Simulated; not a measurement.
A-type hexagonal La2O3

Method: dielectric-dependent PBE hybrid (plane waves, PAW).

Numerical settings: plane-wave cutoff 460 eV, 9×9×4 k mesh (along the axes of the cell as run), Fermi–Dirac smearing 0.01 eV, exact-exchange fraction 0.209 as found, scalar-relativistic PAW data made under PBE.

Cell (measured lattice):

La$_{2}$O$_{3}$ has the trigonal space group P-3m1 (No. 164), Pearson symbol hP5. Cell: a = b = 3.9340 Å, c = 6.1300 Å, α = β = 90.00°, γ = 120.00°. La on 2d sees 4 O at 2.365–2.437 Å and 3 O at 2.731 Å. O1 on 1a is surrounded by 6 La at 2.731 Å (octahedral). O2 on 2d is surrounded by 4 La at 2.365–2.437 Å (tetrahedral). (Neighbours: up to the widest gap in distance over summed covalent radii, below 1.35, at either atom; cation-cation and far metal-metal contacts left out.)

- band gap: 5.65 eV
- smallest direct gap on the k points sampled: 5.79 eV
- direct gap at Γ: 6.46 eV

Note: cell and atoms aren't relaxed at this level (largest force component 0.04 eV/Å, pressure -0.5 GPa).

Spin–orbit coupling is not included.

Computing time: very roughly 14 core-minutes.

The program is a quantum-chemistry and plane-wave code.
